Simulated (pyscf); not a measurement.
O=Mo(F)(F)(F)–F + hydrogen (H₂) → O=MoH(F)(F)–F + hydrogen fluoride (HF), a four-centre exchange (singlet surface; F–Mo, H–H broken, H–Mo, F–H formed). PySCF, gas phase, ωB97X-D3(BJ)/def2-SVP geometries. Energies in eV from the separated reactants.

Small-basis levels: PySCF, no dispersion term, spherical d functions. 

Q: Quick HF/6-31G*+LANL2DZ single points give ΔE‡ = 2.76 eV and ΔE = +1.00 eV. What does ωB97M-D3(BJ)/def2-TZVP give, and how far is the quick result from it?

A: ωB97M-D3(BJ)/def2-TZVP gives ΔE‡ = 1.64 eV and ΔE = +0.91 eV. HF/6-31G*+LANL2DZ lies 1.12 eV over it in the barrier and 0.09 eV over it in the reaction energy, so on this step it does not hold to within 0.13 eV. ωB97M-D3(BJ)/def2-TZVP has limits of its own. On the product side the descent ends in a complex, 0.28 eV under the separated species and 0.93 eV under the saddle at ωB97X-D3(BJ)/def2-TZVP. At the saddle there is also a short H–Mo contact that neither side keeps. One saddle was located; it need not be the lowest between these sides. In the def2 sets elements past Kr carry core potentials, without spin-orbit coupling.
